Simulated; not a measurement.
Species: C6H11, net charge 0, doublet state. It need not be the lowest isomer of its formula. 
Geometry from a B3LYP-D3(BJ)/def2-TZVP optimisation:
```xyz
17

C      2.0362    -0.0381     1.0002
C      1.1796     0.8639     0.0961
C      0.6308     0.1353    -1.0893
C     -0.6133    -0.4510    -1.2428
C     -1.6900    -0.5457    -0.3734
C     -1.7859    -0.0512     1.0346
H      2.4566     0.5302     1.8327
H      1.4410    -0.8564     1.4087
H      2.8622    -0.4799     0.4395
H      0.3822     1.3139     0.6854
H      1.8045     1.6891    -0.2594
H      1.3176     0.0222    -1.9220
H     -0.7759    -0.9187    -2.2101
H     -2.5747    -1.0332    -0.7658
H     -0.8945    -0.2836     1.6199
H     -1.9213     1.0360     1.0785
H     -2.6423    -0.4987     1.5399
```
Charge 0, spin multiplicity 2.
Markedly spin-contaminated UHF reference, which strains HF, MP2 and, less, CCSD(T): C/C=C\[CH]CC.

Wanted: enthalpy of formation at 298 K (from the atomisation energy, B3LYP-D3(BJ)/def2-TZVP harmonic zero-point and thermal terms from the program, and the atoms' enthalpies of formation in the G2/97 table; no spin-orbit terms, and no core term in the frozen-core levels), in kcal/mol. Cores are frozen in the correlated levels unless marked. UHF or UKS for open shells. No spin-orbit coupling. No relativistic terms. The coupled-cluster limit lacks core correlation, which all-electron functionals hold. CBS marks a two-point X^-3 extrapolation of the correlation energy; Hartree-Fock from the larger set. The bracket is a focal-point correction in the basis named.

| level | program | enthalpy of formation at 298 K (kcal/mol) |
|---|---|---|
| HF/STO-3G | unnamed code | 124.8 |
| HF/6-31G* | unnamed code | 417.8 |
| BLYP-D4/def2-TZVPD | unnamed code + dftd4 | 27.8 |
| BLYP/def2-TZVPD | unnamed code | 45.4 |
| B97M-V/def2-TZVPD | unnamed code | 21.3 |
| r2SCAN0/def2-TZVPD | unnamed code | 33.8 |
| LC-wPBE-D3(BJ)/def2-TZVPD | unnamed code + dftd3 | 17.3 |
| wB97X-V/def2-TZVPD | unnamed code | 25.4 |
| RI-MP2/cc-pVTZ | unnamed code | 52.7 |
| SCS-MP2/6-31G | unnamed code | 233.2 |
| SCS-MP2/cc-pVTZ | unnamed code | 59.3 |
| CCSD/6-31G* | unnamed code | 170.7 |
| CCSD(T)/cc-pVTZ | unnamed code | 62.7 |
| CCSD(T)/cc-pwCVTZ | unnamed code | 61.6 |
| RI-MP2/CBS(cc-pVTZ,cc-pVQZ)+[CCSD(T)-MP2]/cc-pVTZ | unnamed code | 27.5 |
